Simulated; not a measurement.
The first iterations of a band of BClH2 + H (5 atoms, charge 0, multiplicity 2).

Computed with an electronic-structure code, UKS PBE0-D4/def2-SVP.

* movable images: 5
* climbing image: yes
* spring: 5.0 eV/Å²
* optimiser: quadratic models (default)
* start path: through a guess of the saddle point
* force threshold: 0.05 eV/Å
* iteration limit: 60
* end points: relaxed

First end point:

```xyz
5
Properties=species:S:1:pos:R:3
B -0.006 0.000 -0.325
H 0.015 0.000 0.877
H 0.985 0.000 -1.006
Cl -1.553 0.000 -1.118
H -0.020 0.000 3.887
```

Last end point:

```xyz
5
Properties=species:S:1:pos:R:3
B -0.074 0.000 -0.661
H 0.030 0.000 2.462
H 0.989 0.000 -1.232
Cl -1.585 0.000 -1.477
H 0.059 0.000 3.224
```

| iteration | highest image above the first end (eV) | largest band force component (eV/Å) |
| --- | --- | --- |
| 1 | 0.542 | 2.278 |
| 2 | 0.399 | 1.300 |

Problem. Does the band converge within its limit, and where does its top end?

Solution. It converged. It ended after 7 iterations with the highest image 0.358 eV above the first end. A vibrational analysis at the climbing image gives 2 clearly imaginary modes (787i, 384i cm⁻¹): a point of higher order. A lower path may pass nearby, or the ends, which weren't checked, may share the extra mode.

Time of the run: 28 s on 1 thread of Intel(R) Xeon(R) 6975P-C (Granite Rapids), with other jobs on the host, peak memory 0.13 GiB.
